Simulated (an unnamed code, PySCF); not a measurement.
Process, species as SMILES: CCS [ethanethiol] + 2 [H][H] (H2) -> 2 C (CH4) + S (H2S)
Geometries: B3LYP-D3(BJ)/def2-TZVP minima from the unnamed code, one conformer each, not searched for the lowest.

Property: energy of full hydrogenation (enthalpy at 298 K, with B3LYP-D3(BJ) rigid-rotor harmonic-oscillator terms from PySCF), in kcal/mol. Valence correlation only, unless marked. Spin-orbit coupling is left out. No relativistic terms. Basis-set limits of correlation are two-point, X^-3; Hartree-Fock from the larger set. The bracket is a focal-point correction in the basis named.

From measured enthalpies of formation at 298 K: -29.4 kcal/mol (CCS -11.1, G2/97 table; [H][H] (H2) 0.0, ATcT 1.112; C (CH4) -17.8, ATcT 1.112; S (H2S) -4.9, G2/97 table). It holds spin-orbit effects, and any other conformers, which the calculations lack, and core correlation, which the frozen-core levels lack. This is an older compilation, not checked against later work.

```json
[
 {"level": "r2SCAN0/def2-TZVPD", "program": "unnamed code", "energy of full hydrogenation (kcal/mol)": "-31.1", "error against measurement": "-1.7"},
 {"level": "PBE-QIDH/def2-TZVPD", "program": "unnamed code", "energy of full hydrogenation (kcal/mol)": "-29.7", "error against measurement": "-0.3"},
 {"level": "MP2/cc-pV(T+d)Z", "program": "unnamed code", "energy of full hydrogenation (kcal/mol)": "-29.0", "error against measurement": "0.4"},
 {"level": "RI-MP2/aug-cc-pV(Q+d)Z", "program": "unnamed code", "energy of full hydrogenation (kcal/mol)": "-27.8", "error against measurement": "1.6"},
 {"level": "SCS-MP2/aug-cc-pV(T+d)Z", "program": "unnamed code", "energy of full hydrogenation (kcal/mol)": "-29.2", "error against measurement": "0.2"},
 {"level": "CCSD(T)/cc-pwCVTZ", "program": "unnamed code", "energy of full hydrogenation (kcal/mol)": "-30.8", "error against measurement": "-1.4"},
 {"level": "RI-MP2/CBS(aug-cc-pV(T+d)Z,aug-cc-pV(Q+d)Z)+[CCSD(T)-MP2]/aug-cc-pV(T+d)Z", "program": "unnamed code", "energy of full hydrogenation (kcal/mol)": "-29.6", "error against measurement": "-0.2"}
]
```
